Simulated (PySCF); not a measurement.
**triplet HBS at 6 levels**

Aim: a comparison of 6 runs (UHF/STO-3G, UHF/3-21G, UB3LYP/6-31G*, U-wB97M-V/def2-TZVPPD, UB2PLYP/def2-TZVPPD, USCS-MP2/def2-TZVPPD) of triplet HBS. The job is set up through a Python script.

The results are computed with PySCF 2.14.0.

1 further run of the same task is left out (set aside as unsound or not needed).

## 1. Starting point

HBS has 3 atoms, charge 0, and is taken as a triplet. SMILES of the parent species: `B=S`. Geometry: relaxed at GFN2-xTB. That shape belongs to the parent species and isn't relaxed for this state.

Bond lengths: B1–S2 1.592 Å, B1–H3 1.144 Å. Angles: S2–B1–H3 179.9°.

## 2. The energy at UHF/STO-3G (run 1)

input.py reads:

```python
from pyscf import gto, scf

system = gto.M(
    atom='B -0.041030 -0.016100 0.142540; S 0.395320 0.146510 -1.379660; H -0.354300 -0.130410 1.237110',
    spin=2,
    verbose=3,
    basis='sto-3g',
    max_memory=1860,
)

mf = scf.UHF(system)
mf.conv_tol = 1e-10
mf.kernel()
if not mf.converged:
    mf = mf.newton().run(mf.mo_coeff, mf.mo_occ)

e_tot = mf.e_tot
print(f'total energy: {e_tot:.8f} hartree')
```

The run is started by

```bash
$ OMP_NUM_THREADS=1 python input.py
```

What it wrote:

```text
WARN: HOMO 0.183489816303003 >= LUMO -0.301076551356828

converged SCF energy = -417.974485715761  <S^2> = 2.012876  2S+1 = 3.0085718
total energy: -417.97448572 hartree
```

Wall time 0.73 s (1 thread of Arm Neoverse V1, shared host); peak memory 0.093 GiB.

## 3. A single-point energy at UHF/3-21G (run 2)

input.xyz reads:

```xyz
3
BHS
B     -0.041030    -0.016100     0.142540
S      0.395320     0.146510    -1.379660
H     -0.354300    -0.130410     1.237110
```

input.py reads:

```python
from pyscf import gto, scf

mol = gto.M(
    atom='input.xyz',
    verbose=4,
    basis='3-21g',
    max_memory=1860,
    spin=2,
)

myscf = scf.UHF(mol)
myscf.conv_tol = 1e-10
myscf.kernel()
if not myscf.converged:
    myscf = myscf.newton().run(myscf.mo_coeff, myscf.mo_occ)

energy = myscf.e_tot
print('E(%s) = %.9f' % ('HF', energy))
```

The run is started by

```bash
$ OMP_NUM_THREADS=1 python input.py
```

What it wrote:

```text
PySCF version 2.14.0

[INPUT] num. atoms = 3
[INPUT] num. electrons = 22
[INPUT] charge = 0
[INPUT] spin (= nelec alpha-beta = 2S) = 2
[INPUT] symmetry False subgroup None
[INPUT] Mole.unit = angstrom
[INPUT] Symbol           X                Y                Z      unit          X                Y                Z       unit  Magmom
[INPUT]  1 B     -0.041030000000  -0.016100000000   0.142540000000 AA   -0.077535462891  -0.030424590605   0.269361561796 Bohr   0.0
[INPUT]  2 S      0.395320000000   0.146510000000  -1.379660000000 AA    0.747046531563   0.276863774510  -2.607179545017 Bohr   0.0
[INPUT]  3 H     -0.354300000000  -0.130410000000   1.237110000000 AA   -0.669529965933  -0.246439183905   2.337799085961 Bohr   0.0

nuclear repulsion = 32.0014586742696
number of shells = 14
number of NR pGTOs = 45
number of NR cGTOs = 24
basis = 3-21g
ecp = {}

[... 18 lines left out ...]
[... the frontier-level lines of each cycle are left out ...]
[... 1 line left out ...]
[... 1 line left out ...]
[... 50 lines left out ...]
converged SCF energy = -420.548318074135  <S^2> = 2.0136676  2S+1 = 3.009098
E(HF) = -420.548318074
```

It took 0.73 s on 1 thread of Arm Neoverse V1, shared host; peak memory 0.092 GiB.

Run 3 isn't shown in full; the table further down has it.

## 4. A single-point energy at U-wB97M-V/def2-TZVPPD (run 4)

calc.py reads:

```python
from pyscf import gto, dft

mol = gto.M(
    atom='''
B   -0.041030  -0.016100   0.142540
S    0.395320   0.146510  -1.379660
H   -0.354300  -0.130410   1.237110
''',
    verbose=3,
    max_memory=1860,
    spin=2,
    basis='def2-tzvppd',
    charge=0,
)

calc0 = dft.UKS(mol)
calc0.xc = 'wb97m-v'
calc0.conv_tol = 1e-10
calc0.grids.level = 5
calc0.nlcgrids.level = 1
calc0.kernel()
if not calc0.converged:
    calc0 = calc0.newton().run(calc0.mo_coeff, calc0.mo_occ)

energy = calc0.e_tot
print('E(%s) = %.9f' % ('WB97M-V', energy))
```

The run is started by

```bash
$ OMP_NUM_THREADS=1 python calc.py
```

What it wrote:

```text
WARN: HOMO -0.0225918949970267 >= LUMO -0.365484265286537

converged SCF energy = -423.461765612341  <S^2> = 2.0045155  2S+1 = 3.0030088
E(WB97M-V) = -423.461765612
```

Wall time 71 s (1 thread of Arm Neoverse V1, shared host); peak memory 0.56 GiB.

Run 5 isn't shown in full; the table further down has it.

## 5. The energy at USCS-MP2/def2-TZVPPD (run 6)

calc.py reads:

```python
from pyscf import gto, scf, mp

mol = gto.M(
    atom=[
    ('B', (-0.041030, -0.016100, 0.142540)),
    ('S', (0.395320, 0.146510, -1.379660)),
    ('H', (-0.354300, -0.130410, 1.237110)),
],
    verbose=3,
    basis='def2-tzvppd',
    spin=2,
    charge=0,
    max_memory=1860,
)

hf = scf.UHF(mol)
hf.conv_tol = 1e-10
hf.kernel()
if not hf.converged:
    hf = hf.newton().run(hf.mo_coeff, hf.mo_occ)

pt = mp.MP2(hf, frozen=6).run()
energy = hf.e_tot + 1.2 * pt.e_corr_os + pt.e_corr_ss / 3
print('Final energy', energy)
```

The run is started by

```bash
$ OMP_NUM_THREADS=1 python calc.py
```

What it wrote:

```text
WARN: HOMO 0.0282507305238713 >= LUMO -0.363049297342737

converged SCF energy = -422.693358954636  <S^2> = 2.0287639  2S+1 = 3.019115
E(UMP2) = -422.911259391574  E_corr = -0.217900436937505
E(SCS-UMP2) = -422.911877257855  E_corr = -0.218518303218228
Final energy -422.91187725785454
```

It took 5.1 s on 1 thread of Arm Neoverse V1, shared host; peak memory 0.25 GiB.

## 6. Overview of the runs

| run | level | integration grid | nlc grid | energy (Eh) | dipole moment (D) of the reference | HOMO energy (eV) | LUMO energy (eV) | wall time |
| --- | --- | --- | --- | --- | --- | --- | --- | --- |
| 1 | UHF/STO-3G | – | – | -417.974486 | 0.59 | -4.11 | 3.60 | 0.73 s |
| 2 | UHF/3-21G | – | – | -420.548318 | 0.12 | -6.99 | -1.39 | 0.73 s |
| 3 | UB3LYP/6-31G* (spherical functions) | 5 | – | -423.475186 | 0.35 | -3.56 | – | 5.1 s |
| 4 | U-wB97M-V/def2-TZVPPD | 5 | 1 | -423.461766 | 0.42 | -5.93 | -3.77 | 71 s |
| 5 | UB2PLYP/def2-TZVPPD | 5 | – | -423.347856 | 0.28 | -5.07 | -4.10 | 23 s |
| 6 | USCS-MP2/def2-TZVPPD | – | – | -422.911877 | 0.12 | -6.89 | -1.01 | 5.1 s |

## 7. Outcome

| quantity | value |
| --- | --- |
| run 6: total energy | -422.91188 Eh |
| run 6: dipole moment (Hartree–Fock density) | 0.12 D |
| run 6: HOMO energy (Hartree–Fock orbitals) (highest over α and β) | -6.89 eV |
| run 6: LUMO energy (Hartree–Fock orbitals) (lowest over α and β) | -1.01 eV |
| run 6: correlation energy (6 core orbitals frozen) | -218.5 mEh |
| run 6: ⟨S²⟩ of the reference determinant | 2.029 |

**Reading.** Over runs 1, 2, 3, 4, 5 the dipole moment (its size) runs from 0.12 D (UHF/3-21G) to 0.59 D (UHF/STO-3G). The two dipoles point in opposite directions. Totals of different functionals can't be ranked against each other. In run 1 the basis is minimal, so the values are rough. All runs together took 1.8 min, the longest 71 s.
